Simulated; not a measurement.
# C₅H₈, singlet in 6-31G*: errors against RCCSDT(Q)

Geometry: MP2(full)/6-31G*, from the G2/97 set.

```xyz
13

C     0.0000    0.0000    0.0000
C     0.0000    0.7620    1.2658
C     0.0000   -0.7620    1.2658
C     0.7620    0.0000   -1.2658
C    -0.7620    0.0000   -1.2658
H    -0.9140    1.2651    1.5681
H     0.9140    1.2651    1.5681
H    -0.9140   -1.2651    1.5681
H     0.9140   -1.2651    1.5681
H     1.2651   -0.9140   -1.5681
H     1.2651    0.9140   -1.5681
H    -1.2651   -0.9140   -1.5681
H    -1.2651    0.9140   -1.5681
```

Basis 6-31G* (Cartesian d functions). Correlated methods freeze the noble-gas cores, which leaves 28 electrons in 86 orbitals. Prefix R: restricted or restricted open-shell reference. Active spaces: frontier = (8e, 8o) about the gap.

Full CI isn't at hand for all of this; RCCSDT(Q) serves as the reference, and is uncertain by about the last step of the cluster series.

- UHF ⟨S²⟩: 0.000
- T1 diagnostic (RCCSD): 0.0081
- largest doubles amplitude (RCCSD): 0.020

```tsv
level	E − E(RCCSDT(Q)) (kJ/mol)	share of correlation (%)	wall time
RHF	1891.9	0.00	–
RMP2	191.5	89.88	–
CISD	358.7	81.04	40 s
RCCSD	67.8	96.41	–
RCCSD(T)	5.3	99.72	4 s
BCCD(T)	5.0	99.73	2.3 s (H100)
RCCSDT	3.4	99.82	–
CASSCF (frontier space)	1672.2	11.61	–
NEVPT2 (frontier space)	223.9	88.17	4.3 s (H100)
```

The correlation energy at RCCSDT(Q), counted from RHF, is -19.608 eV. That run took 21 s on 5 threads of AMD EPYC 7R13 with a whole H100 80 GB, shared host.

Times hold each run's SCF and search for its determinant on a shared host, so for small cases they say little of a method's own cost; rows without a card ran on 1 thread of AMD EPYC 7R13.

Atomization energy (electronic, same basis, no zero-point term; atoms at the same level, unrestricted beside the R rows where the molecule is a closed shell, with restricted open-shell steps beyond CCSDT(Q)) at RCCSDT(Q): 4953.6 kJ/mol. Errors of other levels:

| level | error (kJ/mol) |
| --- | --- |
| RHF | -944.4 |
| RMP2 | 71.9 |
| CISD | -337.0 |
| RCCSD | -51.6 |
| RCCSD(T) | -1.4 |
| BCCD(T) | -0.2 |
| RCCSDT | -3.1 |

This basis is far from its limit, so the value isn't to be set against a measured one. Truncated CI isn't size-consistent, which counts against it in atomization.
